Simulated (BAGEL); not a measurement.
**UHF/6-31G(d) (density fitting with qzvpp-jkfit, spherical functions) run of SiH3SO (SMILES O[SiH2][S])**

Aim: the vertical electron affinity of SiH3SO at UHF/6-31G* (density fitting with qzvpp-jkfit, spherical functions), from 2 runs. 

Program for the calculation: BAGEL 1.2.2.

### Step 1. The molecule

SiH3SO: 6 atoms, total charge 0, spin state doublet. As SMILES, `O[SiH2][S]`. The coordinates come from a PBE0-D4/def2-TZVP relaxation. This is one conformer, not always the lowest.

Bond lengths: O1–Si2 1.639 Å, Si2–S3 2.114 Å, O1–H4 0.959 Å, Si2–H5 1.491 Å, Si2–H6 1.479 Å. Angles: O1–Si2–S3 115.7°, O1–Si2–H5 112.5°, O1–Si2–H6 104.9°, S3–Si2–H5 101.6°, S3–Si2–H6 110.7°, Si2–O1–H4 117.8°, H5–Si2–H6 111.7°.

### Step 2. A single-point energy at UHF/6-31G(d) (density fitting with qzvpp-jkfit, spherical functions)

input.json reads:

```json
{ "bagel": [

{
  "title": "molecule",
  "basis": "6-31gs.json",
  "df_basis": "qzvpp-jkfit",
  "angstrom": true,
  "geometry": [
    { "atom": "O", "xyz": [   -0.506200,   -1.252800,    0.071600 ] },
    { "atom": "Si", "xyz": [    0.267300,    0.188600,    0.177600 ] },
    { "atom": "S", "xyz": [   -0.863300,    1.879100,   -0.400100 ] },
    { "atom": "H", "xyz": [   -0.970300,   -1.452500,   -0.743200 ] },
    { "atom": "H", "xyz": [    1.434000,    0.278400,   -0.746100 ] },
    { "atom": "H", "xyz": [    0.680600,    0.295200,    1.593900 ] }
  ]
},
{ "title": "uhf", "nopen": 1 },
{ "title": "print", "file": "orbitals.molden", "orbitals": true }

]}
```

The basis set 6-31G* is read from a file made from the Basis Set Exchange's data (not shown).

Launch:

```sh
BAGEL_NUM_THREADS=1 BAGEL input.json > input.out
```

The program printed:

```text
* using 1 threads per process

  ===============================================================
  ===============================================================

  *** Geometry ***

  { "atom" : "O", "xyz" : [     -0.956579,     -2.367449,      0.135304 ] },
  { "atom" : "Si", "xyz" : [      0.505124,      0.356402,      0.335615 ] },
  { "atom" : "S", "xyz" : [     -1.631401,      3.550984,     -0.756079 ] },
  { "atom" : "H", "xyz" : [     -1.833601,     -2.744827,     -1.404444 ] },
  { "atom" : "H", "xyz" : [      2.709867,      0.526100,     -1.409925 ] },
  { "atom" : "H", "xyz" : [      1.286148,      0.557847,      3.012034 ] },

  Number of auxiliary basis functions:      387

  Since a DF basis is specified, we compute 2- and 3-index integrals:
    o Being stored without compression. Storage requirement is 0.010 GB

  Number of basis functions:       56
  Number of electrons      :       41

    * METHOD: MOLECULE                             0.13

  *** Open-shell HF ***

  === Nuclear Repulsion ===
   143.4161038558

      * DIIS with orbital gradients will be used.

  === UHF iteration (6-31gs.json) ===
      0       -762.88812111          0.05026499           0.05
      1       -763.00884469          0.03232847           0.05
      2       -763.04958673          0.02107449           0.05
      3       -763.07537522          0.00160440           0.05
      4       -763.07619723          0.00044924           0.05
      5       -763.07629923          0.00020506           0.05
      6       -763.07634324          0.00013753           0.05
      7       -763.07636929          0.00011300           0.05
      8       -763.07640543          0.00008638           0.05
      9       -763.07641999          0.00008172           0.05
     10       -763.07644261          0.00007566           0.05
     11       -763.07648249          0.00006479           0.05
     12       -763.07653954          0.00003998           0.05
     13       -763.07656205          0.00001868           0.05
     14       -763.07656733          0.00000653           0.05
     15       -763.07656820          0.00000250           0.05
     16       -763.07656827          0.00000171           0.05
     17       -763.07656831          0.00000115           0.05
     18       -763.07656833          0.00000069           0.05
     19       -763.07656833          0.00000039           0.05
     20       -763.07656833          0.00000031           0.05
     21       -763.07656833          0.00000027           0.05
     22       -763.07656833          0.00000022           0.05
     23       -763.07656833          0.00000020           0.05
     24       -763.07656833          0.00000017           0.05
     25       -763.07656833          0.00000012           0.05
     26       -763.07656833          0.00000006           0.05
     27       -763.07656833          0.00000002           0.05
     28       -763.07656833          0.00000002           0.05
     29       -763.07656833          0.00000001           0.05
    * SCF iteration converged.

    * S^2 (UHF) is 0.7573

    * Permanent dipole moment:
           (   -0.082359,     0.312476,     0.385958) a.u.

    * METHOD: UHF                                  1.57

    * METHOD: PRINT                                0.01

  ===============================================================
```

It took 1.8 s on 1 thread of Arm Neoverse V1, shared host; peak memory 0.081 GiB.

### Step 3. The singlet anion, same level

hf.json reads:

```json
{ "bagel" : [

{
  "title" : "molecule",
  "basis" : "6-31gs.json",
  "df_basis" : "qzvpp-jkfit",
  "angstrom" : true,
  "geometry" : [
    { "atom" : "O", "xyz" : [   -0.506200,   -1.252800,    0.071600 ] },
    { "atom" : "Si", "xyz" : [    0.267300,    0.188600,    0.177600 ] },
    { "atom" : "S", "xyz" : [   -0.863300,    1.879100,   -0.400100 ] },
    { "atom" : "H", "xyz" : [   -0.970300,   -1.452500,   -0.743200 ] },
    { "atom" : "H", "xyz" : [    1.434000,    0.278400,   -0.746100 ] },
    { "atom" : "H", "xyz" : [    0.680600,    0.295200,    1.593900 ] }
  ]
},
{ "title" : "hf", "charge" : -1 },
{ "title" : "print", "file" : "orbitals.molden", "orbitals" : true }

]}
```

The basis set 6-31G* is read from a file made from the Basis Set Exchange's data (not shown).

Launch:

```sh
BAGEL_NUM_THREADS=1 BAGEL hf.json > hf.out
```

The program printed:

```text
* using 1 threads per process

  ===============================================================
  ===============================================================

  *** Geometry ***

  { "atom" : "O", "xyz" : [     -0.956579,     -2.367449,      0.135304 ] },
  { "atom" : "Si", "xyz" : [      0.505124,      0.356402,      0.335615 ] },
  { "atom" : "S", "xyz" : [     -1.631401,      3.550984,     -0.756079 ] },
  { "atom" : "H", "xyz" : [     -1.833601,     -2.744827,     -1.404444 ] },
  { "atom" : "H", "xyz" : [      2.709867,      0.526100,     -1.409925 ] },
  { "atom" : "H", "xyz" : [      1.286148,      0.557847,      3.012034 ] },

  Number of auxiliary basis functions:      387

  Since a DF basis is specified, we compute 2- and 3-index integrals:
    o Being stored without compression. Storage requirement is 0.010 GB

  Number of basis functions:       56
  Number of electrons      :       41

    * METHOD: MOLECULE                             0.13

  *** RHF ***

  === Nuclear Repulsion ===
   143.4161038558

      * DIIS with orbital gradients will be used.

  === RHF iteration (6-31gs.json) ===
      0       -762.94296914          0.02483293           0.03
      1       -763.06820771          0.01500872           0.02
      2       -763.12420039          0.00158383           0.03
      3       -763.12512330          0.00042211           0.02
      4       -763.12524923          0.00009497           0.02
      5       -763.12525473          0.00002677           0.02
      6       -763.12525534          0.00001008           0.02
      7       -763.12525544          0.00000249           0.02
      8       -763.12525545          0.00000098           0.03
      9       -763.12525545          0.00000043           0.02
     10       -763.12525545          0.00000011           0.02
     11       -763.12525545          0.00000004           0.02
     12       -763.12525545          0.00000001           0.02
    * SCF iteration converged.

    * Permanent dipole moment:
           (   -0.532429,     1.953282,     0.074386) a.u.

    * METHOD: HF                                   0.42

    * METHOD: PRINT                                0.01

  ===============================================================
```

Wall time 0.68 s (1 thread of Arm Neoverse V1, shared host); peak memory 0.081 GiB.

### Step 4. Outcome

At UHF/6-31G* (density fitting with qzvpp-jkfit, spherical functions):

```
                                                            quantity          value
                                        doublet SiH3SO: total energy  -763.07657 Eh
                                       doublet SiH3SO: dipole moment         1.28 D
                                                doublet SiH3SO: ⟨S²⟩          0.757
                                         singlet anion: total energy  -763.12526 Eh
                                          singlet anion: HOMO energy       -2.69 eV
                                          singlet anion: LUMO energy        9.01 eV
singlet anion: HOMO–LUMO gap (to an unbound level, set by the basis)       11.70 eV
                   vertical electron affinity (to the singlet anion)       1.325 eV
```

In words: At fixed nuclei the extra electron is bound by 1.32 eV (31 kcal/mol). The basis has no diffuse functions, so the error can pass this value.
